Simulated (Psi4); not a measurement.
# AlBH6 (H2Al(BH4)), step by step, part 2 of 2

Psi4 1.11. The steps go on from the part before.

## (4) The doublet cation: a geometry optimisation at UHF/6-31G(d) (density fitting, Cartesian functions) (run 3)

The input, calc.inp:

```
memory 1600 mb

molecule {
  1 2
  Al
  H 1 1.746593
  B 2 1.292256 1 91.57254
  H 3 1.292254 2 104.97775 1 0.61256
  H 1 1.571366 2 111.04899 3 -106.66138
  H 1 1.571267 5 127.20647 2 141.03584
  H 3 1.190297 4 107.48642 1 113.61717
  H 3 1.190116 7 120.89025 2 123.72878
  symmetry c1
}

set {
  basis 6-31G*
  reference uhf
}

E, wfn = optimize('scf', return_wfn=True)
```

The run is started by

```sh
$ psi4 -i calc.inp -o calc.out -n 1
```

calc.out:

```text
Psi4 1.11 release

gradient() will perform analytic gradient computation.

   => Loading Basis Set <=

    Name: 6-31G*
    Role: ORBITAL
    Keyword: BASIS

         ---------------------------------------------------------
                                   SCF
                              UHF Reference
                        1 Threads,   1525 MiB Core
         ---------------------------------------------------------

  ==> Geometry <==

    Molecular point group: c1
    Full point group: C1

    Geometry (in Angstrom), charge = 1, multiplicity = 2:

       Center              X                  Y                   Z               Mass
    ------------   -----------------  -----------------  -----------------  -----------------
         AL           0.000034191740     0.417056578981    -0.575348102865    26.981538530000
         H            0.000034191740     0.417056578981     1.171244897135     1.007825032230
         B            0.000034191740    -0.874712734365     1.206707703466    11.009305360000
[... 4 lines of this table left out ...]
         H            1.030400641290    -1.218795321769     1.692843740130     1.007825032230

  Running in c1 symmetry.

  Rotational constants: A =      2.03802  B =      0.31278  C =      0.29099 [cm^-1]
  Rotational constants: A =  61098.26536  B =   9376.77500  C =   8723.57320 [MHz]
  Nuclear repulsion =   50.152464292296962

  Charge       = 1
  Multiplicity = 2
  Electrons    = 23
  Nalpha       = 12
  Nbeta        = 11

  ==> Algorithm <==

  SCF Algorithm Type is DF.
  DIIS enabled.
  MOM disabled.
  Fractional occupation disabled.
  Guess Type is SAD.
  Energy threshold   = 1.00e-08
  Density threshold  = 1.00e-08
  Integral threshold = 1.00e-12

  ==> Primary Basis <==

  Basis Set: 6-31G*
    Blend: 6-31G*
    Number of shells: 26
    Number of basis functions: 46
    Number of Cartesian functions: 46
    Spherical Harmonics?: false
    Max angular momentum: 2

   => Loading Basis Set <=

    Name: (6-31G* AUX)
    Role: JKFIT
    Keyword: DF_BASIS_SCF

  ==> Integral Setup <==

  DFHelper Memory: AOs need 0.007 GiB; user supplied 1.118 GiB.
  SCF_SUBTYPE=INCORE selected. In-core MEM_DF algorithm will be used.
  Using in-core AOs.

  ==> MemDFJK: Density-Fitted J/K Matrices <==

    J tasked:                   Yes
    K tasked:                   Yes
    wK tasked:                   No
    Memory [MiB]:              1144
    Algorithm:                 Core
    Schwarz Cutoff:           1E-12
    Mask sparsity (%):       0.0945
    Fitting Condition:        1E-10

   => Auxiliary Basis Set <=

  Basis Set: (6-31G* AUX)
    Blend: CC-PVDZ-JKFIT
    Number of shells: 114
    Number of basis functions: 361
    Number of Cartesian functions: 361
    Spherical Harmonics?: false
    Max angular momentum: 3

  Minimum eigenvalue in the overlap matrix is 1.0508671216E-02.
  Reciprocal condition number of the overlap matrix is 1.5593723550E-03.
    Using symmetric orthogonalization.

  ==> Pre-Iterations <==

  SCF Guess: Superposition of Atomic Densities via on-the-fly atomic UHF (no occupation information).

   -------------------------
    Irrep   Nso     Nmo
   -------------------------
     A         46      46
   -------------------------
    Total      46      46
   -------------------------

  ==> Iterations <==

                           Total Energy        Delta E     RMS |[F,P]|

   @DF-UHF iter SAD:  -269.29016345294787   -2.69290e+02   0.00000e+00
   @DF-UHF iter   1:  -269.56925054521048   -2.79087e-01   4.83570e-03 DIIS/ADIIS
   @DF-UHF iter   2:  -269.62120934359547   -5.19588e-02   1.74029e-03 DIIS/ADIIS
   @DF-UHF iter   3:  -269.63029682103377   -9.08748e-03   9.24314e-04 DIIS/ADIIS
   @DF-UHF iter   4:  -269.63459182053424   -4.29500e-03   4.92059e-04 DIIS/ADIIS
   @DF-UHF iter   5:  -269.63707132578122   -2.47951e-03   2.15965e-04 DIIS/ADIIS
   @DF-UHF iter   6:  -269.63760365814426   -5.32332e-04   8.19456e-05 DIIS
   @DF-UHF iter   7:  -269.63766455584903   -6.08977e-05   3.19647e-05 DIIS
   @DF-UHF iter   8:  -269.63767115521455   -6.59937e-06   1.10117e-05 DIIS
   @DF-UHF iter   9:  -269.63767171590098   -5.60686e-07   3.89468e-06 DIIS
   @DF-UHF iter  10:  -269.63767179407546   -7.81745e-08   1.13069e-06 DIIS
   @DF-UHF iter  11:  -269.63767180114485   -7.06939e-09   2.77356e-07 DIIS
   @DF-UHF iter  12:  -269.63767180157703   -4.32181e-10   1.25173e-07 DIIS
   @DF-UHF iter  13:  -269.63767180173863   -1.61606e-10   7.35562e-08 DIIS
   @DF-UHF iter  14:  -269.63767180181367   -7.50333e-11   5.96255e-08 DIIS
   @DF-UHF iter  15:  -269.63767180189581   -8.21387e-11   4.96558e-08 DIIS
   @DF-UHF iter  16:  -269.63767180201916   -1.23350e-10   3.04213e-08 DIIS
   @DF-UHF iter  17:  -269.63767180207742   -5.82645e-11   8.26817e-09 DIIS
  Energy and wave function converged.

  ==> Post-Iterations <==

   @Spin Contamination Metric:   8.594197795E-02
   @S^2 Expected:                7.500000000E-01
   @S^2 Observed:                8.359419779E-01
   @S   Expected:                5.000000000E-01
   @S   Observed:                5.000000000E-01

    Orbital Energies [Eh]
    ---------------------

    Alpha Occupied:

       1A    -58.788959     2A     -7.774697     3A     -5.207657
       4A     -3.527066     5A     -3.520967     6A     -3.518993
       7A     -1.005907     8A     -0.890370     9A     -0.843144
      10A     -0.713613    11A     -0.696383    12A     -0.666395

    Alpha Virtual:

      13A     -0.149571    14A     -0.099681    15A     -0.068416
      16A     -0.036377    17A     -0.003553    18A      0.039103
      19A      0.041333    20A      0.065462    21A      0.154246
[... 32 lines left out ...]
    Two-Electron Energy =                 146.5147894599802498
[... 140 lines left out ...]
	  Convergence Criteria     1.00e-06 *    3.00e-04 *             o    1.20e-03 *             o~
[... 112 lines left out ...]
   @DF-UHF iter   6:  -269.65102584842424   -2.15768e-07   1.39231e-06 DIIS
[... 7 lines left out ...]
  Energy and wave function converged.
[... 20 lines left out ...]
    Nuclear Repulsion Energy =             50.0054720202323466
[... 114 lines left out ...]
	Measures of convergence in internal coordinates in au.
[... 86 lines left out ...]
   @DF-UHF iter   4:  -269.65761292900072   -4.26959e-06   9.03668e-06 DIIS
[... 7 lines left out ...]
   @DF-UHF iter  12:  -269.65761363698385   -9.15179e-12   1.09428e-08 DIIS
[... 11 lines left out ...]
    Final Occupation by Irrep:
[... 39 lines left out ...]
 Dipole Z            :         -2.1102003            0.8752959           -1.2349043
[... 170 lines left out ...]
   @DF-UHF iter   2:  -269.66375190341302   -8.64000e-05   5.86485e-05 DIIS
[... 7 lines left out ...]
   @DF-UHF iter  10:  -269.66376563424780   -3.58796e-10   5.91816e-08 DIIS
[... 10 lines left out ...]
   @S   Observed:                5.000000000E-01
[... 40 lines left out ...]
 Dipole Y            :          1.4127258           -0.4943097            0.9184161
[... 170 lines left out ...]
   @DF-UHF iter   1:  -269.67137599523227    5.65180e-03   2.62831e-04 DIIS/ADIIS
[... 7 lines left out ...]
   @DF-UHF iter   9:  -269.67162630090831   -4.74296e-09   1.33604e-07 DIIS
[... 10 lines left out ...]
   @S   Expected:                5.000000000E-01
[... 40 lines left out ...]
 Dipole X            :          0.0229820            0.0129879            0.0359699
[... 170 lines left out ...]
   @DF-UHF iter   0:  -269.68458923978289   -2.69685e+02   1.16920e-03
[... 7 lines left out ...]
   @DF-UHF iter   8:  -269.67224030151840   -3.84989e-09   3.29375e-07 DIIS
[... 10 lines left out ...]
   @S   Expected:                5.000000000E-01
[... 40 lines left out ...]
 Dipole X            :          0.0112733            0.0223181            0.0335914
[... 170 lines left out ...]
   @DF-UHF iter   0:  -269.68175644635659   -2.69682e+02   4.11204e-04
[... 7 lines left out ...]
   @DF-UHF iter   8:  -269.67257309781888   -2.41812e-10   1.05019e-07 DIIS
[... 10 lines left out ...]
   @S   Observed:                5.000000000E-01
[... 40 lines left out ...]
 Dipole Y            :          1.0347350           -0.2323881            0.8023469
[... 170 lines left out ...]
   @DF-UHF iter   1:  -269.67258895441995    3.40529e-03   2.00834e-05 DIIS
[... 7 lines left out ...]
  Energy and wave function converged.
[... 20 lines left out ...]
    Nuclear Repulsion Energy =             50.2496600884824502
[... 83 lines left out ...]
   @DF-UHF iter   0:  -269.67468744216319   -2.69675e+02   1.46866e-06
[... 10 lines left out ...]
   @S^2 Observed:                7.500787502E-01
[... 17 lines left out ...]
    Total Energy =                       -269.6746856232028904
[... 192 lines left out ...]
                           Total Energy        Delta E     RMS |[F,P]|
[... 11 lines left out ...]
   @S^2 Expected:                7.500000000E-01
[... 17 lines left out ...]
    Two-Electron Energy =                 146.1265826581747547
[... 119 lines left out ...]
	  Convergence Criteria     1.00e-06 *    3.00e-04 *             o    1.20e-03 *             o
[... 84 lines left out ...]
   @Spin Contamination Metric:   7.872616885E-05
[... 17 lines left out ...]
    One-Electron Energy =                -465.7099799410790411
[... 118 lines left out ...]
	   Step    Total Energy     Delta E     Max Force     RMS Force      Max Disp      RMS Disp
[... 82 lines left out ...]
  Energy and wave function converged.
[... 20 lines left out ...]
    Nuclear Repulsion Energy =             49.9087087747698988
[... 114 lines left out ...]
	Measures of convergence in internal coordinates in au.
[... 86 lines left out ...]
   @DF-UHF iter   4:  -269.67468843574898   -2.04636e-12   4.83016e-09 DIIS
[... 51 lines left out ...]
  @DF-UHF Final Energy:  -269.67468843574898
[... 3 lines left out ...]
    Nuclear Repulsion Energy =             49.9087180282784573
    One-Electron Energy =                -465.7100212696786912
    Two-Electron Energy =                 146.1266148056512293
    Total Energy =                       -269.6746884357489762

  UHF NO Occupations:
  HONO-2 :   10  A 1.9999991
  HONO-1 :   11  A 1.9999617
  HONO-0 :   12  A 1.0000000
  LUNO+0 :   13  A 0.0000383
  LUNO+1 :   14  A 0.0000009
  LUNO+2 :   15  A 0.0000001
  LUNO+3 :   16  A 0.0000000

Computation Completed

Properties will be evaluated at   0.000000,   0.000000,   0.000000 [a0]

Properties computed using the SCF density matrix

 Multipole Moments:

 ------------------------------------------------------------------------------------
     Multipole            Electronic (a.u.)      Nuclear  (a.u.)        Total (a.u.)
 ------------------------------------------------------------------------------------

 L = 1.  Multiply by 2.5417464519 to convert [e a0] to [Debye]
 Dipole X            :          1.2239836           -1.5905986           -0.3666150
 Dipole Y            :          0.2722081            0.3707604            0.6429685
 Dipole Z            :         -1.3893337            0.8784772           -0.5108565
 Magnitude           :                                                    0.8993272

 ------------------------------------------------------------------------------------

	total time  =          0 seconds =       0.00 minutes

         ------------------------------------------------------------
                                   SCF GRAD
         ------------------------------------------------------------

  ==> Geometry <==

    Molecular point group: c1
    Full point group: C1

    Geometry (in Angstrom), charge = 1, multiplicity = 2:

       Center              X                  Y                   Z               Mass
    ------------   -----------------  -----------------  -----------------  -----------------
         AL           0.042735274884     0.359965481694    -0.478825333638    26.981538530000
         H            0.042735274884     0.359965481694     1.368934255875     1.007825032230
         B            0.042735274884    -0.869988285602     1.034725616662    11.009305360000
[... 4 lines of this table left out ...]
         H            1.093423563757    -0.924543167276     0.268187956128     1.007825032230

  Nuclear repulsion =   49.908718028278457

   => Auxiliary Basis Set <=

  Basis Set: (6-31G* AUX)
    Blend: CC-PVDZ-JKFIT
    Number of shells: 114
    Number of basis functions: 361
    Number of Cartesian functions: 361
    Spherical Harmonics?: false
    Max angular momentum: 3

  -Total Gradient:
     Atom            X                  Y                   Z
    ------   -----------------  -----------------  -----------------
       1       -0.021351563824     0.007404357178     0.005538882315
       2        0.007231017769    -0.005861844164     0.009702837100
       3       -0.018828604966     0.020538552664    -0.021987653814
[... 4 lines of this table left out ...]
       8        0.008990550684     0.001707843361    -0.009352111267

	total time  =          0 seconds =       0.00 minutes

    			-----------------------------------------

    			 OPTKING 3.0: for geometry optimizations

    			        with contributions from

    			-----------------------------------------

	                            ===> Fragment 1 <==

	 Z (Atomic Numbers)          Masses                          Geom
	      13.000000            26.981539          0.08075797  0.68023618 -0.90484874
	       1.000000             1.007825          0.08075797  0.68023618  2.58691083
	       5.000000            11.009305          0.08075797 -1.64403959  1.95534803
[... 4 lines of this table left out ...]
	       1.000000             1.007825          2.06627107 -1.74713338  0.50680179

	 - Coordinate -           - BOHR/RAD -       - ANG/DEG -
	 R(1,2)           =         3.491760           1.847760
	 R(1,3)           =         3.685510           1.950288
	 R(1,4)           =         3.479810           1.841436
[... 66 lines of this table left out ...]
	 D(4,3,1,8)       =        -2.040554        -116.915128

	        --- Internal Coordinate Step in ANG or DEG, aJ/ANG or AJ/DEG ---
	-------------------------------------------------------------------------------
	           Coordinate      Previous         Force          Change          New
	           ----------      --------        ------          ------        ------
	               R(1,2)       1.84776       -0.06113        0.00001       1.84777
	               R(1,3)       1.95029       -0.04183       -0.00000       1.95029
	               R(1,4)       1.84144       -0.04496       -0.00003       1.84141
[... 66 lines of this table left out ...]
	           D(4,3,1,8)    -116.91513       -0.00009       -0.00003    -116.91516
	-------------------------------------------------------------------------------

	                                 ==> Convergence Check <==

	Measures of convergence in internal coordinates in au.

	Criteria marked as inactive (o), active & met (*), and active & unmet ( ).

	----------------------------------------------------------------------------------------------
	   Step    Total Energy     Delta E     Max Force     RMS Force      Max Disp      RMS Disp
	----------------------------------------------------------------------------------------------
	  Convergence Criteria     1.00e-06 *    3.00e-04 *             o    1.20e-03 *             o
	----------------------------------------------------------------------------------------------
	    18    -269.67468844   -6.96e-07 *    3.62e-02      5.86e-03 o    2.41e-04 *    5.87e-05 o  ~
	----------------------------------------------------------------------------------------------

Next Geometry in Ang
	Fragment 1 (Ang)

	   Al   0.0427411375   0.3599639141  -0.4788315392
	    H   0.0427877299   0.3599987475   1.3689409775
	    B   0.0427987861  -0.8699562600   1.0347449945
[... 4 lines of this table left out ...]
	    H   1.0934733942  -0.9245256310   0.2681956259

    Structure for next step:
    Molecular point group: c1
    Full point group: C1

    Geometry (in Angstrom), charge = 1, multiplicity = 2:

    AL
    H             1    1.847773
    B             2    1.274549      1   74.797853
    H             3    1.256153      2  109.412192      1  -51.148129
    H             1    1.628316      2  145.170903      3 -133.059100
    H             1    3.179645      5   96.336751      2  101.719912
    H             3    1.251527      4  114.476957      1  176.568629
    H             3    1.301727      7  118.025542      2  116.197384

PsiException: Could not converge geometry optimization in 50 iterations.

psi4.driver.p4util.exceptions.OptimizationConvergenceError: Could not converge geometry optimization in 50 iterations.

Printing out the relevant lines from the Psithon --> Python processed input file:
      symmetry c1
    """)
    core.IO.set_default_namespace("")
    core.set_global_option("BASIS", "6-31G*")
    core.set_global_option("REFERENCE", "uhf")
--> E, wfn = optimize('scf', return_wfn=True)

!-------------------------------------------------------------!
!                                                             !
!  Could not converge geometry optimization in 50 iterations. !
!                                                             !
!-------------------------------------------------------------!

    Psi4 run time: 0:00:27.70

[set-up sections that repeat, and orbital energies of the middle runs, are left out above]
```

Wall time 29 s (1 thread of Intel Xeon 6975P-C (Granite Rapids), shared host); peak memory 0.22 GiB.

The run stopped without converging.

## (5) Summary of results

What follows sums up all 2 parts.

| quantity | value |
| --- | --- |
| run 1, HF/6-31G*: total energy at the end | -270.04532 Eh |
| run 1, HF/6-31G*: dipole moment | 1.25 D |
| run 1, HF/6-31G*: HOMO energy | -12.10 eV |
| run 1, HF/6-31G*: LUMO energy | 1.63 eV |
| run 1, HF/6-31G*: HOMO–LUMO gap | 13.73 eV |
| doublet cation, run 2: total energy | -269.63767 Eh |
| doublet cation, run 2: HOMO energy (highest over α and β) | -17.96 eV |
| doublet cation, run 2: LUMO energy (lowest over α and β) | -10.08 eV |
| doublet cation, run 2: ⟨S²⟩ | 0.836 |
| doublet cation, run 3 | no result (not converged) |

**Reading.** The optimisation (run 1, HF/6-31G*) took 7 steps and changed the energy by -0.101 eV. 1 of the 3 runs did not end normally.
